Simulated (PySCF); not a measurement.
2,2-dimethylthiirane, C4H8S.
Z-matrix (Å and degrees, GFN2-xTB geometry), rows numbered from 1:
```
C 
C   1  1.5082
C   2  1.5082  1  114.88
C   2  1.4834  1  118.37  3  -147.74
S   4  1.8039  2   66.53  1  -106.75
H   1  1.0899  2  109.79  3    63.09
H   1  1.0874  2  110.75  3  -176.68
H   1  1.0881  2  110.42  3   -56.51
H   3  1.0874  2  110.72  1   176.73
H   3  1.0881  2  110.40  1    56.57
H   3  1.0898  2  109.82  1   -63.03
H   4  1.0822  2  118.87  5   106.37
H   4  1.0822  2  118.89  5  -106.45
```

NICS is the negative of the GIAO shielding at a point without a nucleus: at the ring centre (0) and 1 Å above and below it (1); zz is the component along the ring normal. Level: GIAO PBE0/pcSseg-1 (PySCF, non-relativistic, gas phase) on the GFN2-xTB geometry, one conformer.

Ring bond lengths (Å), with Mayer bond orders in brackets: C2–C4 1.483 (0.94), C4–S5 1.804 (0.93), S5–C2 1.823 (0.98).

Problem. Give the NICS values of each ring in ppm.

Solution. 
```
    ring                                             type  NICS(0)  NICS(1), two faces  NICS(1)zz, two faces  rms pucker (Å)  centre to ring atoms, mean (Å)
C2–C4–S5  3-membered ring with S; formal bonds all single    -49.1         -8.1 / -8.1         -22.5 / -22.5            0.00                            0.98
```

Problem. What do they say, and how far can they be read as aromaticity?

Solution. 
- C2–C4–S5: mean NICS(1)zz -22.5 ppm, shielded. C2, C4 have four or more neighbours, and the NICS criterion for π rings isn't applied. NICS(0) lies 41 ppm below the mean NICS(1).

Problem. What are the shieldings of the ring atoms and their hydrogens in the same run (means over atoms taken as equivalent)?

Solution. 
```tsv
atoms	environment	σ isotropic (ppm)	principal values of the symmetric part, first atom (ppm)
C2	sp3 carbon bound to sulfur	144.2	101.8, 158.8, 171.9
C4	sp3 carbon bound to sulfur	150.0	126.4, 156.0, 167.5
S5	sulfide sulfur	641.2	191.2, 687.0, 1045.2
H12 (×2)	methylene hydrogen	29.44	24.3, 26.0, 38.1
```

On one thread of an Arm Neoverse V2, on a shared host, this took 11 s wall. This is the whole shielding run at PBE0/pcSseg-1, SCF included.
